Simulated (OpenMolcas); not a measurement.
# A workflow on AlH5O (SMILES [H][Al]([H])([H])<-[OH2])

Aim: a series of 10 runs (UHF/pc-1, CASSCF(4,4)/pc-1, RASSCF(4,4)/pc-1, MC-PDFT[tOreLYP](4,4)/pc-1, CASPT2(4,4)/pc-1, CASPT2[IPEA 0](4,4)/pc-1) of AlH5O. 

The calculation is run with OpenMolcas 26.06.

1 further run of the same task is left out (it didn't finish).

## (1) The structure to begin with

AlH5O: 7 atoms, total charge 0, spin state singlet. As SMILES, `[H][Al]([H])([H])<-[OH2]`. Geometry: a GFN2-xTB relaxation, a rough one for these elements and not checked as a minimum.

Bond lengths: Al1–O2 1.891 Å, O2–H3 0.965 Å, O2–H4 0.964 Å, Al1–H5 1.572 Å, Al1–H6 1.570 Å, Al1–H7 1.574 Å. Angles: Al1–O2–H3 124.8°, Al1–O2–H4 123.3°, O2–Al1–H5 95.5°, O2–Al1–H6 100.8°, O2–Al1–H7 95.1°, H3–O2–H4 111.4°, H5–Al1–H6 117.6°, H5–Al1–H7 120.1°, H6–Al1–H7 117.8°.

## (2) The energy at UHF/pc-1 (RICD fitting, scramble 0.25) (run 1)

Contents of step1.input:

```
&GATEWAY
  XBAS
  Al.pc-1
  O.pc-1
  H.pc-1
  End of Basis
  ZMAT
  Al1
  O2 1 1.890837
  H3 2 0.964666 1 124.77394
  H4 2 0.964025 3 111.37969 1 171.67531
  H5 1 1.572409 2 95.52216 4 37.42281
  H6 1 1.570334 5 117.61668 2 105.26978
  H7 1 1.573682 6 117.76697 2 101.68553
  End of ZMAT
  RICD

&SEWARD

&SCF
  UHF
  Scramble=0.25
  PrOrbitals=1 1
```

The run is started by

```console
$ export MOLCAS_MEM=1860
$ pymolcas step1.input > step1.log
```

Log, shortened:

```text
--- Start Module: gateway ---
[...]
--- Stop Module: gateway /rc=_RC_ALL_IS_WELL_ ---
--- Start Module: seward ---
[...]
      Basis functions           57
--- Stop Module: seward /rc=_RC_ALL_IS_WELL_ ---
--- Start Module: scf ---
[...]
       Convergence after  11 Iterations
[...]
::    Total SCF energy                               -319.6507699046
[...]
      Total spin, S                                     0.0000000001
[...]
      Total electronic charge=   26.000000
      Total            charge=   -0.000000
[...]
      Dipole Moment (debye):
      Origin of the operator (angstrom)=   -0.0000   -0.0027    0.7196
                   X= -4.2062E-03               Y= -2.5022E-01               Z=  5.3867E+00           Total=  5.3925E+00
      Quadrupole Moment (debye*angstrom):
[...]
--- Stop Module: scf /rc=_RC_ALL_IS_WELL_ ---
[...]
```

Wall time 2 s (1 thread of Intel Xeon Platinum 8488C (Sapphire Rapids), shared host); peak memory 0.081 GiB.

## (3) The vertical excitations at CASSCF(4,4)/pc-1 (RICD fitting, 5 states averaged) (run 2)

Contents of step2.inp:

```
* AlH5O CASSCF
>>> EXPORT MOLCAS_PRINT=2

&GATEWAY
 XBAS
 Al.pc-1
 O.pc-1
 H.pc-1
 End of Basis
 ZMAT
 Al1
 O2 1 1.890837
 H3 2 0.964666 1 124.77394
 H4 2 0.964025 3 111.37969 1 171.67531
 H5 1 1.572409 2 95.52216 4 37.42281
 H6 1 1.570334 5 117.61668 2 105.26978
 H7 1 1.573682 6 117.76697 2 101.68553
 End of ZMAT
 RICD

&SEWARD

&RASSCF
 FileOrb=$CurrDir/step1.UnaOrb
 Spin=1
 Nactel=4 0 0
 Inactive=11
 Ras2=4
 CIRoot=5 5 1
 OrbListing=Few
 OrbAppear=Compact
```

The run is started by

```console
$ export MOLCAS_MEM=1860
$ pymolcas step2.inp > step2.log
```

Log, shortened:

```text
--- Start Module: gateway ---
[...]
--- Stop Module: gateway /rc=_RC_ALL_IS_WELL_ ---
--- Start Module: seward ---
[...]
      Basis functions           57
--- Stop Module: seward /rc=_RC_ALL_IS_WELL_ ---
--- Start Module: rasscf ---
[...]
      Number of active orbitals                  4
[...]
      Spin quantum number                      0.0
[...]
      Active orbitals                            4
[...]
      Number of CSFs                            20
[...]
      Number of root(s) required                 5
[...]
      Convergence after 43 iterations
[...]
      printout of CI-coefficients larger than  0.05 for root  1
      energy=    -319.645896
      conf/sym  1111     Coeff  Weight
             1  2200   0.99848 0.99696
[...]
      Natural orbitals and occupation numbers for root  1
      sym 1:   1.999623   1.998731   0.000234   0.001413
      Natural orbitals and occupation numbers for root  2
      sym 1:   1.988820   1.022412   0.979173   0.009595
      Natural orbitals and occupation numbers for root  3
      sym 1:   1.025524   1.988164   0.978434   0.007878
      Natural orbitals and occupation numbers for root  4
      sym 1:   1.993399   1.052476   0.005254   0.948871
      Natural orbitals and occupation numbers for root  5
      sym 1:   1.088495   1.983503   0.004138   0.923864
      ************************************************************************************************************************
      *                                                    Final results                                                     *
[...]
::    RASSCF root number  1 Total energy:   -319.64589556
::    RASSCF root number  2 Total energy:   -319.38364066
::    RASSCF root number  3 Total energy:   -319.37017780
::    RASSCF root number  4 Total energy:   -319.30817875
::    RASSCF root number  5 Total energy:   -319.29415105
[...]
      Total electronic charge=   26.000000
      Total            charge=   -0.000000
[...]
      Dipole Moment (debye):
      Origin of the operator (angstrom)=   -0.0000   -0.0027    0.7196
                   X=  4.2777E+00               Y=  3.6661E+00               Z=  2.2966E+00           Total=  6.0838E+00
      Quadrupole Moment (debye*angstrom):
[...]
--- Stop Module: rasscf /rc=_RC_ALL_IS_WELL_ ---
[...]
```

Wall time 5.4 s (1 thread of Intel Xeon Platinum 8488C (Sapphire Rapids), shared host); peak memory 0.083 GiB.

The roots found:

| excited state | energy (eV) |
| --- | --- |
| 1 | 7.136 |
| 2 | 7.503 |
| 3 | 9.190 |
| 4 | 9.571 |

## (4) The vertical excitations at RASSCF(4,4)/pc-1 (RICD fitting, 5 states averaged) (run 3)

Contents of step3.input:

```
&gateway
 xbas
 Al.pc-1
 O.pc-1
 H.pc-1
 End of Basis
 zmat
 Al1
 O2 1 1.890837
 H3 2 0.964666 1 124.77394
 H4 2 0.964025 3 111.37969 1 171.67531
 H5 1 1.572409 2 95.52216 4 37.42281
 H6 1 1.570334 5 117.61668 2 105.26978
 H7 1 1.573682 6 117.76697 2 101.68553
 End of ZMAT
 ricd

&seward

&rasscf
 fileorb=$CurrDir/step2.RasOrb
 spin=1
 nactel=4 2 2
 inactive=11
 ras1=2
 ras2=0
 ras3=2
 ciroot=5 5 1
 orblisting=Few
 orbappear=Compact
```

The run is started by

```console
$ export MOLCAS_MEM=1860
$ pymolcas step3.input > step3.log
```

Log, shortened:

```text
--- Start Module: gateway ---
[...]
--- Stop Module: gateway /rc=_RC_ALL_IS_WELL_ ---
--- Start Module: seward ---
[...]
      Basis functions           57
--- Stop Module: seward /rc=_RC_ALL_IS_WELL_ ---
--- Start Module: rasscf ---
[...]
      Number of active orbitals                  4
[...]
      Spin quantum number                      0.0
[...]
      Active orbitals                            4
[...]
      Number of CSFs                            15
[...]
      Number of root(s) required                 5
[...]
      Convergence after 34 iterations
[...]
      printout of CI-coefficients larger than  0.05 for root  1
      energy=    -319.645885
      conf/sym  1111     Coeff  Weight
             1  2200  -0.98034 0.96107
             5  u20d  -0.19301 0.03725
[...]
      Natural orbitals and occupation numbers for root  1
      sym 1:   1.999627   1.998746   0.000224   0.001402
      Natural orbitals and occupation numbers for root  2
      sym 1:   1.988521   1.022621   0.978985   0.009872
      Natural orbitals and occupation numbers for root  3
      sym 1:   1.024961   1.988072   0.979322   0.007645
      Natural orbitals and occupation numbers for root  4
      sym 1:   1.993361   1.052038   0.005304   0.949297
      Natural orbitals and occupation numbers for root  5
      sym 1:   1.089550   1.983703   0.003927   0.922821
      ************************************************************************************************************************
      *                                                    Final results                                                     *
[...]
::    RASSCF root number  1 Total energy:   -319.64588548
::    RASSCF root number  2 Total energy:   -319.38362277
::    RASSCF root number  3 Total energy:   -319.37004527
::    RASSCF root number  4 Total energy:   -319.30821643
::    RASSCF root number  5 Total energy:   -319.29400471
[...]
      Total electronic charge=   26.000000
      Total            charge=   -0.000000
[...]
      Dipole Moment (debye):
      Origin of the operator (angstrom)=   -0.0000   -0.0027    0.7196
                   X=  4.2482E+00               Y=  3.6979E+00               Z=  2.2930E+00           Total=  6.0811E+00
      Quadrupole Moment (debye*angstrom):
[...]
--- Stop Module: rasscf /rc=_RC_ALL_IS_WELL_ ---
[...]
```

Run time: 5.1 s. Hardware: 1 thread of Intel Xeon Platinum 8488C (Sapphire Rapids), shared host; peak memory 0.083 GiB.

The roots found:

| excited state | energy (eV) |
| --- | --- |
| 1 | 7.137 |
| 2 | 7.506 |
| 3 | 9.188 |
| 4 | 9.575 |

Runs 4 to 9 aren't shown in full; the table further down has their settings and results.

(Part 1 of 2 ends here.)
